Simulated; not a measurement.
Born–Oppenheimer molecular dynamics of CH4 + CH5N (12 atoms, charge 0, multiplicity 1). It starts from a relaxed structure.

Theory: UKS PBE0/STO-3G.

```json
{"ensemble": "NVE (velocity Verlet)", "time step": "1 fs", "steps asked": "373", "starting velocities drawn for": "400 K", "seed": "652942"}
```

Frames 2 fs apart, positions in Å.

Velocities at 60.0 fs (Å/ps):

```
C 0.19 0.78 -1.98
N -3.66 0.93 4.00
H -10.21 -10.71 -0.38
H -1.06 -19.88 -7.89
H 33.64 7.88 -11.01
H 4.33 -3.89 4.82
H -3.85 -10.94 -2.79
C 2.84 0.44 1.10
H 0.26 5.92 -0.61
H 1.61 -11.39 -17.40
H 3.69 -7.31 -5.90
H -13.67 22.90 -3.94
```

```xyz
12
Properties=species:S:1:pos:R:3 time_fs=60.0 energy_less_start_eV=0.315 T=165
C -0.241 -0.515 -2.070
N 0.370 0.666 -1.384
H -0.966 -1.083 -1.463
H 0.577 -1.208 -2.326
H -0.730 -0.185 -3.025
H 0.897 0.244 -0.592
H -0.373 1.241 -0.864
C 0.089 0.189 2.201
H -0.311 0.310 1.214
H -0.112 1.007 2.870
H 1.160 0.113 2.107
H -0.086 -0.721 2.722
12
Properties=species:S:1:pos:R:3 time_fs=62.0 energy_less_start_eV=0.244 T=219
C -0.241 -0.514 -2.075
N 0.363 0.669 -1.376
H -0.988 -1.102 -1.467
H 0.572 -1.242 -2.342
H -0.661 -0.174 -3.034
H 0.911 0.236 -0.576
H -0.381 1.207 -0.880
C 0.098 0.190 2.203
H -0.327 0.317 1.207
H -0.117 1.004 2.843
H 1.183 0.110 2.088
H -0.142 -0.704 2.720
12
Properties=species:S:1:pos:R:3 time_fs=64.0 energy_less_start_eV=0.155 T=285
C -0.241 -0.515 -2.079
N 0.359 0.670 -1.368
H -1.003 -1.099 -1.493
H 0.551 -1.251 -2.346
H -0.609 -0.167 -3.038
H 0.920 0.240 -0.567
H -0.412 1.172 -0.896
C 0.113 0.191 2.203
H -0.360 0.314 1.208
H -0.138 1.050 2.840
H 1.212 0.124 2.066
H -0.240 -0.734 2.724
12
Properties=species:S:1:pos:R:3 time_fs=66.0 energy_less_start_eV=0.238 T=224
C -0.238 -0.518 -2.082
N 0.359 0.668 -1.361
H -1.012 -1.074 -1.538
H 0.530 -1.242 -2.337
H -0.591 -0.154 -3.054
H 0.912 0.260 -0.569
H -0.471 1.145 -0.897
C 0.128 0.189 2.203
H -0.392 0.303 1.232
H -0.153 1.095 2.831
H 1.220 0.142 2.048
H -0.331 -0.741 2.704
12
Properties=species:S:1:pos:R:3 time_fs=68.0 energy_less_start_eV=0.268 T=199
C -0.234 -0.520 -2.085
N 0.358 0.665 -1.355
H -1.038 -1.046 -1.582
H 0.535 -1.242 -2.321
H -0.597 -0.143 -3.070
H 0.901 0.280 -0.556
H -0.513 1.112 -0.896
C 0.137 0.188 2.207
H -0.409 0.290 1.268
H -0.146 1.096 2.795
H 1.212 0.152 2.040
H -0.375 -0.693 2.656
12
Properties=species:S:1:pos:R:3 time_fs=70.0 energy_less_start_eV=0.339 T=146
C -0.228 -0.518 -2.092
N 0.353 0.664 -1.350
H -1.086 -1.026 -1.608
H 0.566 -1.258 -2.305
H -0.609 -0.139 -3.066
H 0.892 0.287 -0.518
H -0.515 1.068 -0.902
C 0.139 0.189 2.211
H -0.412 0.286 1.285
H -0.120 1.069 2.751
H 1.206 0.144 2.040
H -0.373 -0.635 2.618
12
Properties=species:S:1:pos:R:3 time_fs=72.0 energy_less_start_eV=0.338 T=148
C -0.222 -0.516 -2.100
N 0.347 0.662 -1.346
H -1.125 -1.008 -1.625
H 0.589 -1.269 -2.286
H -0.615 -0.142 -3.051
H 0.873 0.287 -0.487
H -0.507 1.038 -0.900
C 0.138 0.192 2.211
H -0.400 0.296 1.267
H -0.093 1.076 2.744
H 1.211 0.114 2.046
H -0.361 -0.641 2.635
12
Properties=species:S:1:pos:R:3 time_fs=74.0 energy_less_start_eV=0.196 T=252
C -0.216 -0.516 -2.108
N 0.342 0.658 -1.341
H -1.125 -0.985 -1.641
H 0.583 -1.263 -2.266
H -0.611 -0.141 -3.053
H 0.837 0.283 -0.484
H -0.523 1.040 -0.880
C 0.136 0.197 2.205
H -0.371 0.314 1.231
H -0.071 1.124 2.779
H 1.218 0.068 2.057
H -0.342 -0.695 2.698
12
Properties=species:S:1:pos:R:3 time_fs=76.0 energy_less_start_eV=0.275 T=198
C -0.212 -0.517 -2.113
N 0.337 0.655 -1.336
H -1.092 -0.967 -1.651
H 0.565 -1.254 -2.251
H -0.593 -0.136 -3.078
H 0.804 0.263 -0.493
H -0.543 1.063 -0.861
C 0.130 0.202 2.199
H -0.330 0.330 1.203
H -0.040 1.151 2.813
H 1.214 0.018 2.073
H -0.294 -0.715 2.752
12
Properties=species:S:1:pos:R:3 time_fs=78.0 energy_less_start_eV=0.209 T=242
C -0.210 -0.515 -2.119
N 0.329 0.654 -1.331
H -1.066 -0.971 -1.642
H 0.563 -1.265 -2.249
H -0.557 -0.136 -3.107
H 0.788 0.219 -0.489
H -0.536 1.086 -0.866
C 0.122 0.205 2.198
H -0.289 0.338 1.193
H 0.002 1.122 2.815
H 1.196 -0.020 2.091
H -0.231 -0.672 2.768
12
Properties=species:S:1:pos:R:3 time_fs=80.0 energy_less_start_eV=0.347 T=142
C -0.209 -0.509 -2.125
N 0.319 0.654 -1.326
H -1.065 -0.999 -1.619
H 0.577 -1.287 -2.255
H -0.509 -0.146 -3.123
H 0.780 0.171 -0.485
H -0.512 1.104 -0.889
C 0.119 0.208 2.200
H -0.267 0.337 1.197
H 0.044 1.074 2.799
H 1.176 -0.038 2.105
H -0.196 -0.615 2.765
12
Properties=species:S:1:pos:R:3 time_fs=82.0 energy_less_start_eV=0.330 T=152
C -0.208 -0.504 -2.131
N 0.314 0.651 -1.319
H -1.067 -1.029 -1.609
H 0.585 -1.289 -2.260
H -0.467 -0.162 -3.136
H 0.761 0.142 -0.500
H -0.510 1.131 -0.907
C 0.123 0.210 2.200
H -0.273 0.328 1.203
H 0.074 1.080 2.805
H 1.174 -0.036 2.107
H -0.228 -0.615 2.781
```

Of the whole run (373 fs, mean temperature of the second half 233 K): The conserved energy stayed within 1.5 meV per atom of its start (net change 0.9 meV per atom), so the integration is sound. A run of 0.37 ps of so small a system gives no equilibrium averages. Limits of this set-up: minimal basis.

The run took 8.8 min on 1 thread of Arm Neoverse V2, on a shared host, peak memory 0.1 GiB.
